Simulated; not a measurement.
Predict the output of the script below (the Python package of the program (0.2.0)).

Script `torsion.py`:
```python
"""Rigid torsion scan of C4H5F."""

import warnings

import dft as az
from ase import Atoms


def main() -> None:
    warnings.simplefilter("ignore", az.DeckWarning)

    atoms = Atoms(["C", "C", "F", "C", "C", "H", "H", "H", "H", "H"], positions=[
        (-0.6294, -1.0485, -0.3278),
        (0.3397, -0.1336, 0.2994),
        (1.2117, -0.7664, 1.1285),
        (0.1081, 1.2404, 0.6235),
        (0.8365, 1.024, -0.3974),
        (-1.2746, -1.4905, 0.4273),
        (-0.1596, -1.774, -0.9359),
        (-1.3254, -0.436, -1.0004),
        (-0.4749, 1.9136, 1.3145),
        (1.4511, 1.4197, -1.1287),
    ])

    # relax first, so that the scan starts from a minimum
    first = (
        az.Crystal.molecule_from_ase(atoms).calculation()
        .basis(gaussian="def2-SVP")
        .functional("cam_b3lyp")
        .relax(force_tolerance=0.02, max_steps=80)
    )
    atoms.positions = first.run(threads=1, backend="cpu").report["positions_ang"]

    start = atoms.get_dihedral(2, 1, 0, 5)
    energies = {}
    for turn in range(0, 121, 15):
        turned = atoms.copy()
        turned.set_dihedral(2, 1, 0, 5, start + turn, indices=[0, 5, 6, 7])
        job = az.Crystal.molecule_from_ase(turned).calculation()
        job = job.basis(gaussian="def2-SVP")
        job = job.functional("cam_b3lyp")
        energies[round((start + turn) % 360)] = job.run(threads=1, backend="cpu").report["free_energy_ev"]
    floor = min(energies.values())
    print("dihedral F2-C1-C0-H5 (deg)   E - E(min) (kJ/mol)")
    for angle, e in sorted(energies.items()):
        print(f"{angle:8d} {96.485332 * (e - floor):14.3f}  " + "#" * int(30 * (e - floor) / max(max(energies.values()) - floor, 1e-9)))


if __name__ == "__main__":
    main()
```

Running `python torsion.py` prints:
```text
dihedral F2-C1-C0-H5 (deg)   E - E(min) (kJ/mol)
      59          0.000
      74          1.627  ####
      89          5.608  ##############
     104          9.662  #########################
     119         11.370  ##############################
     134          9.700  #########################
     149          5.705  ###############
     164          1.791  ####
     179          0.212
```

The scan is rigid and the energies are electronic, in a modest basis. With rigid groups the curve can differ much from the relaxed path, the start wasn't checked as a minimum of this torsion, and equivalent turns needn't return to the same energy. Timing: 55 s on 1 thread of Arm Neoverse V1 (shared host), peak memory 0.29 GiB.
